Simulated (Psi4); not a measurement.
# DSD-PBEP86/def2-SVPD (density fitting for correlation) run of SiH4O2 (SMILES O[SiH2]O)

What is the energy change on altering one bond length of SiH4O2 at DSD-PBEP86/def2-SVPD (density fitting for correlation)? 

The results are computed with Psi4 1.11.

2 further runs of the same task are left out: 2 set aside as unsound or not needed.

### 1 Starting point

The species is SiH4O2 (7 atoms), meant as a singlet with charge 0. As SMILES, `O[SiH2]O`. The coordinates come from a PBE0-D4/def2-TZVP relaxation. This is one conformer, not always the lowest.

Bond lengths: O1–Si2 1.642 Å, Si2–O3 1.642 Å, O1–H4 0.958 Å, Si2–H5 1.481 Å, Si2–H6 1.481 Å, O3–H7 0.958 Å. Angles: O1–Si2–O3 113.5°, O1–Si2–H5 111.5°, O1–Si2–H6 103.9°, O3–Si2–H5 103.9°, O3–Si2–H6 111.5°, Si2–O1–H4 117.7°, Si2–O3–H7 117.7°, H5–Si2–H6 112.9°.

### 2 The energy at DSD-PBEP86/def2-SVPD (density fitting for correlation)

Input file h4o2si.xyz:

```xyz
7
H4O2Si
O     -1.385150    -0.243860    -0.354380
Si     0.051410     0.422210     0.079240
O      1.274030    -0.668570     0.183160
H     -1.456660    -0.615580    -1.234790
H      0.526670     1.393040    -0.933360
H     -0.229300     1.048860     1.391580
H      1.219010    -1.336090     0.868560
```

Input file run.py:

```python
import psi4

psi4.set_memory(2200000000)
psi4.set_num_threads(1)
psi4.core.set_output_file('run.log', False)

with open('h4o2si.xyz') as f:
    atoms = ''.join(f.readlines()[2:])
geom = psi4.geometry('0 1\n' + atoms + 'symmetry c1')

psi4.set_options({
    'puream': True,
    'e_convergence': 1e-09,
    'd_convergence': 1e-08,
    'scf_type': 'pk',
    'dft_radial_points': 99,
    'dft_spherical_points': 590,
    'num_frozen_docc': 7,
})

result, w = psi4.energy("dsd-pbep86/def2-SVPD", molecule=geom, return_wfn=True)
print(f'dsd-pbep86/def2-SVPD energy: {result:.10f} Eh')
for k, v in sorted(psi4.core.scalar_variables().items()):
    print(f'{k:45s} {v:18.10f}')
```

Started as:

```
$ python run.py
```

run.log:

```text
[...]
  Running in c1 symmetry.
[...]
  Nuclear repulsion =  120.473951977127712
[...]
  Multiplicity = 1
[...]
  Nalpha       = 17
  Nbeta        = 17
[...]
    Number of basis functions: 102
[...]
   @RKS iter   1:  -441.24573609913068   -5.30488e-01   6.47980e-03 ADIIS/DIIS
[...]
   @RKS iter  10:  -441.41529702791337   -4.49063e-12   4.18943e-09 DIIS
[...]
    Orbital Energies [Eh]
    ---------------------
    Doubly Occupied:
       1A    -67.878139     2A    -20.072201     3A    -20.072196
       4A     -5.874719     5A     -4.070684     6A     -4.069587
       7A     -4.068554     8A     -1.234831     9A     -1.213231
      10A     -0.717962    11A     -0.661144    12A     -0.549103
      13A     -0.526379    14A     -0.526013    15A     -0.456396
      16A     -0.452826    17A     -0.415608
[...]
  @RKS Final Energy:  -441.41529702791337
   => Energetics <=
    Nuclear Repulsion Energy =            120.4739519771277116
    One-Electron Energy =                -850.0373078725242522
    Two-Electron Energy =                 299.4167990524148308
    DFT Exchange-Correlation Energy =     -11.2687401849316746
    Empirical Dispersion Energy =           0.0000000000000000
    VV10 Nonlocal Energy =                  0.0000000000000000
    Total Energy =                       -441.4152970279133683
[...]
 Multipole Moments:
 ------------------------------------------------------------------------------------
     Multipole            Electronic (a.u.)      Nuclear  (a.u.)        Total (a.u.)
 ------------------------------------------------------------------------------------
 L = 1.  Multiply by 2.5417464519 to convert [e a0] to [Debye]
 Dipole X            :         -0.1143277            0.0730497           -0.0412780
 Dipole Y            :         -0.9385418            0.5995835           -0.3389583
 Dipole Z            :         -0.1760571            0.1124927           -0.0635644
 Magnitude           :                                                    0.3473284
[...]
```

Standard output:

```text
dsd-pbep86/def2-SVPD energy: -441.6804237907 Eh
CURRENT ENERGY                                   -441.6804237907
CURRENT REFERENCE ENERGY                         -441.4152970279
DD SOLVATION ENERGY                                 0.0000000000
DFT FUNCTIONAL TOTAL ENERGY                      -441.4152970279
DFT TOTAL ENERGY                                 -441.6804237907
DFT VV10 ENERGY                                     0.0000000000
DFT XC ENERGY                                     -11.2687401849
DOUBLE-HYBRID CORRECTION ENERGY                    -0.2651267627
DSD-PBEP86 DOUBLE-HYBRID CORRECTION ENERGY         -0.2651267627
DSD-PBEP86 TOTAL ENERGY                          -441.6804237907
GRID ELECTRONS ALPHA                               17.0000000272
GRID ELECTRONS BETA                                17.0000000272
GRID ELECTRONS TOTAL                               34.0000000543
NUCLEAR REPULSION ENERGY                          120.4739519771
ONE-ELECTRON ENERGY                              -850.0373078725
PCM POLARIZATION ENERGY                             0.0000000000
PE ENERGY                                           0.0000000000
SCF ITERATION ENERGY                             -441.4152970279
SCF ITERATIONS                                     10.0000000000
SCF TOTAL ENERGY                                 -441.4152970279
TWO-ELECTRON ENERGY                               299.4167990524
XC GRID RADIAL POINTS                              99.0000000000
XC GRID SPHERICAL POINTS                          590.0000000000
XC GRID TOTAL POINTS                           392891.0000000000
```

It took 23 s on 1 thread of Intel Xeon Platinum 8259CL at 2.50GHz (Skylake/Cascade Lake), shared host; peak memory 0.96 GiB.

### 3 The distorted shape at the same level

Input file job.dat:

```
memory 2200 MB

molecule {
  0 1
  O     -3.109044    -1.043154    -0.874731
  Si     0.051410     0.422210     0.079240
  O      1.274030    -0.668570     0.183160
  H     -3.180554    -1.414874    -1.755141
  H      0.526670     1.393040    -0.933360
  H     -0.229300     1.048860     1.391580
  H      1.219010    -1.336090     0.868560
  units angstrom
  symmetry c1
  no_reorient
  no_com
}

set globals {
  basis def2-SVPD
  puream true
  e_convergence 1e-09
  d_convergence 1e-08
  scf_type pk
  dft_radial_points 99
  dft_spherical_points 590
  num_frozen_docc 7
}

E, wfn = energy("dsd-pbep86", return_wfn=True)
```

Started as:

```
$ psi4 -n 1 job.dat job.out
```

job.out:

```text
[...]
  Running in c1 symmetry.
[...]
  Nuclear repulsion =   91.885847298437767
[...]
  Multiplicity = 1
[...]
  Nalpha       = 17
  Nbeta        = 17
[...]
    Number of basis functions: 102
[...]
   @RKS iter   1:  -440.82282152135758   -7.60399e-01   8.22397e-03 DIIS/ADIIS
[...]
   @RKS iter  16:  -441.16400983503479   -3.56408e-11   7.71501e-09 DIIS
[...]
    Orbital Energies [Eh]
    ---------------------
    Doubly Occupied:
       1A    -67.984015     2A    -20.152637     3A    -19.979999
       4A     -5.979402     5A     -4.174993     6A     -4.172917
       7A     -4.171232     8A     -1.297235     9A     -1.046330
      10A     -0.773671    11A     -0.652139    12A     -0.576613
      13A     -0.552881    14A     -0.503248    15A     -0.461844
      16A     -0.326988    17A     -0.279129
[...]
  @RKS Final Energy:  -441.16400983503479
   => Energetics <=
    Nuclear Repulsion Energy =             91.8858472984377670
    One-Electron Energy =                -791.9559738883242517
    Two-Electron Energy =                 270.1031725823919487
    DFT Exchange-Correlation Energy =     -11.1970558275402325
    Empirical Dispersion Energy =           0.0000000000000000
    VV10 Nonlocal Energy =                  0.0000000000000000
    Total Energy =                       -441.1640098350347898
[...]
 Multipole Moments:
 ------------------------------------------------------------------------------------
     Multipole            Electronic (a.u.)      Nuclear  (a.u.)        Total (a.u.)
 ------------------------------------------------------------------------------------
 L = 1.  Multiply by 2.5417464519 to convert [e a0] to [Debye]
 Dipole X            :         32.2384692          -29.5261128            2.7123564
 Dipole Y            :         16.2150750          -15.2915051            0.9235699
 Dipole Z            :         10.1085707           -9.1681367            0.9404340
 Magnitude           :                                                    3.0156715
[...]
```

Wall time 33 s (1 thread of Intel Xeon Platinum 8259CL at 2.50GHz (Skylake/Cascade Lake), shared host); peak memory 0.91 GiB.

### 4 What came out

At DSD-PBEP86/def2-SVPD (density fitting for correlation), 7 core orbitals frozen:

| quantity | value |
| --- | --- |
| first shape: total energy | -441.68042 Eh |
| first shape: HOMO energy (SCF part's orbitals) | -11.31 eV |
| first shape: LUMO energy (SCF part's orbitals) | 1.39 eV |
| first shape: HOMO–LUMO gap (SCF part's orbitals) | 12.70 eV |
| distorted shape: total energy | -441.46887 Eh |
| distorted shape: HOMO energy (SCF part's orbitals) | -7.60 eV |
| distorted shape: LUMO energy (SCF part's orbitals) | -2.83 eV |
| distorted shape: HOMO–LUMO gap (SCF part's orbitals) | 4.76 eV |
| energy change with the O1–Si2 bond stretched from 1.642 to 3.612 Å | 5.757 eV |

**Reading.** With the O1–Si2 bond stretched from 1.642 to 3.612 Å the energy rises by 5.76 eV (133 kcal/mol). The first shape isn't relaxed at this level, so the change isn't measured from a minimum. A restricted reference can't describe the breaking bond well at this length.
